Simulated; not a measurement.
# H3Si: vertical spin-state energies, by script

Which spin state of H3Si lies lowest at this geometry? Aim: vertical spin-state energies, for H3Si, run from a script. SMILES: [SiH3].

All numbers are computed with the Python package of the program. Level of theory: B3LYP/def2-TZVP.

**1. The system**

Bond lengths: Si1–H2 1.449 Å, Si1–H3 1.449 Å, Si1–H4 1.448 Å. Angles: H2–Si1–H3 115.4°, H2–Si1–H4 115.4°, H3–Si1–H4 115.3°.

The script holds or builds the structure itself.

**2. Script**

The input, spin_h3si.py:

```python
"""Vertical spin-state energies of H3Si."""

import dft as az
from ase import Atoms

atoms = Atoms(["Si", "H", "H", "H"], positions=[
    (0.20656, -0.0189, -0.11509),
    (0.58711, 0.66178, 1.10564),
    (-0.19496, -1.40159, 0.04339),
    (-0.59871, 0.75871, -1.03394),
])
molecule = az.Crystal.molecule_from_ase(atoms)

setup = molecule.calculation()
setup = setup.basis(gaussian="def2-TZVP")
setup = setup.functional("b3lyp")
found = {}
for unpaired in [1, 3]:
    r = setup.spin("collinear", total=unpaired).run().report
    s = unpaired / 2
    found[unpaired] = r["free_energy_ev"]
    print(f"2S+1 = {unpaired + 1}: E = {found[unpaired]:.5f} eV, <S^2> = {abs(r['mean_field']['state']['spin_squared']):.3f} (pure state {s * (s + 1):.2f})")
lowest = min(found, key=found.get)
for unpaired, e in found.items():
    print(f"multiplicity {unpaired + 1}: {23.060548 * (e - found[lowest]):.1f} kcal/mol above the lowest")
```

**3. The run**

Started as:

```sh
$ python spin_h3si.py
```

What it wrote:

```text
2S+1 = 2: E = -7925.58728 eV, <S^2> = 0.753 (pure state 0.75)
2S+1 = 4: E = -7916.93464 eV, <S^2> = 3.755 (pure state 3.75)
multiplicity 2: 0.0 kcal/mol above the lowest
multiplicity 4: 199.5 kcal/mol above the lowest
```

Wall time 4.4 s (1 thread of Arm Neoverse V2, shared host); peak memory 0.18 GiB.

**4. Run by run**

From the records of these 2 runs:

```csv
run,2S+1,energy from run 1 (eV),<S²>,SCF cycles,CPU time (s)
1,2,0.0000,0.75,14,0.71
2,4,8.6526,3.75,62,3.3
```

**5. Results**

| quantity | value |
| --- | --- |
| runs compared | 2 |
| lowest | run 1 (2S+1 = 2) |
| next above it by | 8.653 eV |

In words: In order: multiplicity 2 (+0.00 eV) and multiplicity 4 (+8.65 eV), all at the one geometry. Reading the output:
- The geometry is a force-field or estimated start, not a minimum of this method, and the basis set is short of its limit. All parts are taken at fixed geometry, without zero-point energy.
- The species is open-shell (spin multiplicity 2).
- b3lyp holds the VWN-RPA fit, as in Gaussian; the form of ORCA and Turbomole is b3lyp5.
